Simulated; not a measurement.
**Cost against result**

The pair of H$_{2}$S (SMILES S, atoms 1–3) and OCS (SMILES O=C=S, atoms 4–6), both closed shells, in one local arrangement (a lower one may exist), relaxed at PBE0-D4/def2-TZVP:

S1  (-0.630, 0.019, -1.871)
H2  (0.276, 0.999, -1.735)
H3  (0.312, -0.933, -1.779)
O4  (-1.261, -0.127, 1.943)
C5  (-0.122, -0.038, 1.805)
S6  (1.424, 0.080, 1.637)
(Å)

Interaction energies are counterpoise-corrected; the time is that of the whole pair.

Program: an electronic-structure code. Basis: as named in each row. Cores are frozen in the correlated methods. B3LYP uses VWN-RPA correlation. Extrapolation: Hartree–Fock as exp(−7.88 √X), correlation as X^−2.97.

Times are rough, for one single point on 4 threads of a shared host (Intel Xeon Platinum 8259CL).

The estimate by CCSD(T) at an estimated basis limit (MP2 extrapolated from triple and quadruple zeta, plus CCSD(T) − MP2 in triple zeta) is -4.7 kJ/mol.

```
   method        basis  time (s)  interaction energy (kJ/mol)  method less estimate
       HF       STO-3G   under 1                          0.8                   5.5
   PBE-D4       STO-3G   under 1                         -4.1                   0.7
    SPW92     def2-SVP   under 1                         -5.5                  -0.7
   PBE-D4     def2-SVP   under 1                         -5.0                  -0.3
 B3LYP-D4        6-31G   under 1                         -5.2                  -0.5
  PBE0-D4     def2-SVP   under 1                         -5.0                  -0.3
  CCSD(T)     def2-SVP         1                          0.2                   5.0
   PBE-D4  def2-TZVPPD         1                         -5.7                  -1.0
revPBE-D4  def2-TZVPPD         1                         -4.9                  -0.2
  BLYP-D4  def2-TZVPPD         2                         -4.6                   0.1
  wB97M-V     def2-SVP         2                         -4.1                   0.6
  PBE0-D4  def2-TZVPPD         2                         -5.4                  -0.6
 B3LYP-D4  def2-TZVPPD         2                         -5.0                  -0.3
 HSE06-D4  def2-TZVPPD         2                         -5.3                  -0.6
r2SCAN-D4  def2-TZVPPD         2                         -4.6                   0.2
   B2PLYP  def2-TZVPPD         4                         -0.8                   4.0
   B97M-V  def2-TZVPPD         4                         -4.4                   0.3
  wB97X-V  def2-TZVPPD         4                         -4.8                  -0.1
  wB97M-V  def2-TZVPPD         4                         -4.7                   0.0
      MP2  def2-QZVPPD         9                         -5.4                  -0.7
  CCSD(T)  def2-TZVPPD        29                         -3.6                   1.1
```

No T1 diagnostic of these runs exceeds 0.020.
